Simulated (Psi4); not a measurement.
# NO (nitric oxide) at UCCSD/cc-pVDZ-DK (sfX2C, sweep point 1)

What is the vertical doublet–quartet gap of NO (nitric oxide) at UCCSD/cc-pVDZ-DK (sfX2C, sweep point 1)? Input form: a Python script.

The calculation is run with Psi4 1.11.

### 1 The structure to begin with

NO has 2 atoms, charge 0, and is taken as a doublet. SMILES: `[N]=O`. The shape is that of a GFN2-xTB optimisation.

Bond lengths: N1–O2 1.155 Å.

### 2 The energy at UCCSD/cc-pVDZ-DK (sfX2C, sweep point 1)

Input file job.py:

```python
import psi4

psi4.set_memory(1600000000)
psi4.set_num_threads(1)
psi4.core.set_output_file('psi4.out', False)

m = psi4.geometry("""
0 2
N     -0.490230     0.179450    -0.247330
O      0.490230    -0.179450     0.247330
symmetry c1
""")

options = {'basis': 'cc-pVDZ-DK', 'reference': 'uhf', 'puream': True, 'scf_type': 'pk', 'num_frozen_docc': 2, 'maxiter': 150, 'relativistic': 'x2c'}
psi4.set_options(options)

e, wfn = psi4.energy('ccsd', return_wfn=True)
print('E =', round(e, 9))
for k, v in sorted(psi4.core.scalar_variables().items()):
    print(f'{k:45s} {v:18.10f}')
```

On the command line:

```
$ python job.py
```

psi4.out, shortened:

```text
[...]
  Running in c1 symmetry.
[...]
  Nuclear repulsion =   25.649631851368536
[...]
  Multiplicity = 2
[...]
  Nalpha       = 8
  Nbeta        = 7
[...]
    Number of basis functions: 28
[...]
    WARNING: The X2C and Dirac Hamiltonians have substatially different eigenvalues!
             This is probably caused by the recontraction of the basis set.
[...]
   @UHF iter   1:  -129.31652804010236   -7.54816e-01   7.99707e-03 DIIS/ADIIS
[...]
   @UHF iter  19:  -129.34055390616393   -3.72324e-12   5.45152e-09 DIIS
[...]
   @S^2 Observed:                8.083365618E-01
[...]
    Orbital Energies [Eh]
    ---------------------
    Alpha Occupied:
       1A    -20.711601     2A    -15.742643     3A     -1.610033
       4A     -0.966826     5A     -0.780972     6A     -0.691090
       7A     -0.635924     8A     -0.420636
    Alpha Virtual:
       9A      0.097525    10A      0.507647    11A      0.864664
      12A      0.910615    13A      0.955677    14A      0.997356
      15A      1.118928    16A      1.170054    17A      1.230243
      18A      1.897512    19A      1.897702    20A      1.938626
      21A      1.968527    22A      1.981901    23A      2.816140
      24A      2.915247    25A      2.915808    26A      3.487591
[...]
  @UHF Final Energy:  -129.34055390616393
   => Energetics <=
    Nuclear Repulsion Energy =             25.6496318513685360
    One-Electron Energy =                -227.6395142402194267
    Two-Electron Energy =                  72.6493284826869683
    Total Energy =                       -129.3405539061639331
  UHF NO Occupations:
  HONO-2 :    6  A 1.9973444
  HONO-1 :    7  A 1.9753188
[...]
 Multipole Moments:
 ------------------------------------------------------------------------------------
     Multipole            Electronic (a.u.)      Nuclear  (a.u.)        Total (a.u.)
 ------------------------------------------------------------------------------------
 L = 1.  Multiply by 2.5417464519 to convert [e a0] to [Debye]
 Dipole X            :          0.0000000            0.0000000            0.0000000
 Dipole Y            :         -0.0000000           -0.0000000           -0.0000000
 Dipole Z            :         -0.1272740            0.0043806           -0.1228934
 Magnitude           :                                                    0.1228934
[...]
      * MP2 total energy                      = -129.656271326737766
[...]
      * CCSD total energy                     = -129.667905844507374
```

Standard output:

```text
E = -129.667905845
CC D1 DIAGNOSTIC                                    0.0000000000
CC D2 DIAGNOSTIC                                    0.0000000000
CC NEW D1 DIAGNOSTIC                                0.0000000000
CC T1 DIAGNOSTIC                                    0.0454954752
CCSD CORRELATION ENERGY                            -0.3273519383
CCSD DOUBLES ENERGY                                -0.3273519383
CCSD ITERATIONS                                    15.0000000000
CCSD OPPOSITE-SPIN CORRELATION ENERGY              -0.2536725656
CCSD SAME-SPIN CORRELATION ENERGY                  -0.0736793727
CCSD SINGLES ENERGY                                -0.0000000000
CCSD TOTAL ENERGY                                -129.6679058445
CURRENT CORRELATION ENERGY                         -0.3273519383
CURRENT ENERGY                                   -129.6679058445
CURRENT REFERENCE ENERGY                         -129.3405539062
DD SOLVATION ENERGY                                 0.0000000000
HF KINETIC ENERGY                                 129.3604580999
HF POTENTIAL ENERGY                              -258.7010120061
HF TOTAL ENERGY                                  -129.3405539062
HF VIRIAL RATIO                                     1.9998461339
MP2 CORRELATION ENERGY                             -0.3157174206
MP2 DOUBLES ENERGY                                 -0.3157174206
MP2 OPPOSITE-SPIN CORRELATION ENERGY               -0.2292040966
MP2 SAME-SPIN CORRELATION ENERGY                   -0.0865133240
MP2 SINGLES ENERGY                                 -0.0000000000
MP2 TOTAL ENERGY                                 -129.6562713267
NUCLEAR REPULSION ENERGY                           25.6496318514
ONE-ELECTRON ENERGY                              -227.6395142402
PCM POLARIZATION ENERGY                             0.0000000000
PE ENERGY                                           0.0000000000
SCF ITERATION ENERGY                             -129.3405539062
SCF ITERATIONS                                     19.0000000000
SCF TOTAL ENERGY                                 -129.3405539062
TWO-ELECTRON ENERGY                                72.6493284827
```

Run time: 3.3 s. Hardware: 1 thread of AMD EPYC 9R45 (Zen 5), shared host; peak memory 0.2 GiB.

### 3 The quartet, same level

Input file run.py:

```python
import psi4

psi4.set_memory('1600 MB')
psi4.set_num_threads(1)
psi4.set_output_file('output.dat', False)

molecule = psi4.geometry("""
0 4
N     -0.490230     0.179450    -0.247330
O      0.490230    -0.179450     0.247330
symmetry c1
""")

options = {'basis': 'cc-pVDZ-DK', 'reference': 'uhf', 'puream': True, 'scf_type': 'pk', 'num_frozen_docc': 2, 'maxiter': 150, 'relativistic': 'x2c'}
psi4.set_options(options)

e, wfn = psi4.energy('ccsd', return_wfn=True)
print(f'ccsd energy: {e:.10f} Eh')
```

On the command line:

```
$ python run.py
```

output.dat, shortened:

```text
[...]
  Running in c1 symmetry.
[...]
  Nuclear repulsion =   25.649631851368536
[...]
  Multiplicity = 4
[...]
  Nalpha       = 9
  Nbeta        = 6
[...]
    Number of basis functions: 28
[...]
   @UHF iter   1:  -129.10410833512202   -5.42396e-01   1.03910e-02 ADIIS/DIIS
[...]
   @UHF iter  13:  -129.15468535311666   -7.67386e-13   5.54848e-09 DIIS
[...]
   @S^2 Observed:                3.775705876E+00
[...]
    Orbital Energies [Eh]
    ---------------------
    Alpha Occupied:
       1A    -20.673960     2A    -15.755221     3A     -1.618987
       4A     -1.080447     5A     -0.778072     6A     -0.778072
       7A     -0.765819     8A     -0.441489     9A     -0.441489
    Alpha Virtual:
      10A      0.473564    11A      0.847973    12A      0.847973
      13A      0.873319    14A      0.996356    15A      1.121269
      16A      1.190147    17A      1.190147    18A      1.862028
      19A      1.862028    20A      1.893448    21A      1.893448
      22A      1.994166    23A      2.746193    24A      2.918093
      25A      2.918093    26A      3.484888    27A      3.484888
[...]
  @UHF Final Energy:  -129.15468535311666
   => Energetics <=
    Nuclear Repulsion Energy =             25.6496318513685360
    One-Electron Energy =                -227.6863461126897619
    Two-Electron Energy =                  72.8820289082045747
    Total Energy =                       -129.1546853531166619
  UHF NO Occupations:
  HONO-2 :    7  A 1.0000000
  HONO-1 :    8  A 1.0000000
[...]
 Multipole Moments:
 ------------------------------------------------------------------------------------
     Multipole            Electronic (a.u.)      Nuclear  (a.u.)        Total (a.u.)
 ------------------------------------------------------------------------------------
 L = 1.  Multiply by 2.5417464519 to convert [e a0] to [Debye]
 Dipole X            :          0.0000000            0.0000000            0.0000000
 Dipole Y            :         -0.0000000           -0.0000000           -0.0000000
 Dipole Z            :         -0.7000879            0.0043806           -0.6957073
 Magnitude           :                                                    0.6957073
[...]
      * MP2 total energy                      = -129.425270047210034
[...]
      * CCSD total energy                     = -129.440712255527927
```

The script printed:

```text
ccsd energy: -129.4407122555 Eh
```

Run time: 3.3 s. Hardware: 1 thread of AMD EPYC 9R45 (Zen 5), shared host; peak memory 0.22 GiB.

### 4 Results

At UCCSD/cc-pVDZ-DK (sfX2C, sweep point 1), 2 core orbitals frozen:

| quantity | value |
| --- | --- |
| doublet: total energy | -129.66791 Eh |
| doublet: HOMO energy (Hartree–Fock orbitals) (highest over α and β) | -11.45 eV |
| doublet: LUMO energy (Hartree–Fock orbitals) (lowest over α and β) | 2.65 eV |
| doublet: correlation energy (2 core orbitals frozen) | -327.4 mEh |
| doublet: ⟨S²⟩ of the reference determinant | 0.808 |
| doublet: T1 diagnostic | 0.045 |
| quartet: total energy | -129.44071 Eh |
| quartet: HOMO energy (Hartree–Fock orbitals) (highest over α and β) | -12.01 eV |
| quartet: LUMO energy (Hartree–Fock orbitals) (lowest over α and β) | -1.87 eV |
| quartet: correlation energy (2 core orbitals frozen) | -286.0 mEh |
| quartet: ⟨S²⟩ of the reference determinant | 3.776 |
| quartet: T1 diagnostic | 0.042 |
| vertical energy of the quartet above the doublet | 6.182 eV |

**Reading.** At this shape the quartet lies 6.18 eV (143 kcal/mol) above the doublet. The T1 diagnostic (doublet) of 0.045 is above the customary mark for such species, so a single reference may not serve.
